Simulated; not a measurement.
Rock-salt MgSe, relaxed (plane waves) with several semilocal functionals. Each gives its own volume and its own bulk modulus:

| level | V0 (Å³/atom) | bulk modulus (GPa) | ln V0 | ln B0 |
|---|---|---|---|---|
| PBEsol-D3(BJ) | 19.415 | 70.36 | 2.9660 | 4.2536 |
| LDA | 19.587 | 69.08 | 2.9749 | 4.2353 |
| r²SCAN | 20.481 | 66.22 | 3.0195 | 4.1930 |
| rVV10 | 21.143 | 60.00 | 3.0513 | 4.0943 |
| RPBE | 21.519 | 56.71 | 3.0689 | 4.0380 |
| BLYP | 21.709 | 55.16 | 3.0777 | 4.0102 |

Problem. Fit a straight line to ln B0 against ln V0. What does it predict for r²SCAN+rVV10, whose volume is 20.280 Å³/atom?

Solution. With x = ln V0 and y = ln B0: means 3.02638 and 4.13740; Σ(Δx Δy) = -0.02427, Σ(Δx²) = 0.01141, so the slope is -2.13. At x = 3.0096 the line gives y = 4.13740 + (-2.13) × (3.0096 − 3.02638) = 4.1731, or 64.92 GPa. The run with r²SCAN+rVV10 gives 67.97 GPa, +4.7 % from the line. The rows used scatter about it by up to 4.2 %, while the largest value lies 28 % above the smallest.

The program's density-functional and Hartree–Fock values are scalar-relativistic unless marked +SOC, with PAW data made under PBE.

The program is a code for electronic structure.
